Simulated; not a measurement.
Species: C₄H₅, net charge 0, doublet state. It need not be the lowest isomer of its formula. 
Geometry from a B3LYP-D3(BJ)/def2-TZVP optimisation:
```
C
H 1 1.0930
H 1 1.0930 2 108.95
C 1 1.5309 2 115.73 3 132.45
H 4 1.0791 1 133.51 2 -64.61
C 4 1.3938 5 135.05 1 -180.00
H 6 1.0818 4 133.11 5 0.00
C 6 1.3938 7 133.11 4 180.00
H 8 1.0791 6 135.05 7 0.00
```
Charge 0, spin multiplicity 2.

Basis-set convergence of Hartree-Fock and CCSD correlation energies (hartree) with the program. Valence correlation only, unless marked. UHF or UKS for open shells. No spin-orbit coupling. Non-relativistic.

The UHF reference is spin-contaminated (<S^2> 0.21 over the pure value in the largest basis). 

```
basis    functions       E(HF)  E(corr, CCSD)
-------  ---------  ----------  -------------
cc-pVDZ         81  -154.30236       -0.54606
cc-pVTZ        190  (withheld)     (withheld)
```

Some entries are withheld; supply them.


- cc-pVTZ, E(HF): -154.34189
- cc-pVTZ, E(corr, CCSD): -0.64939
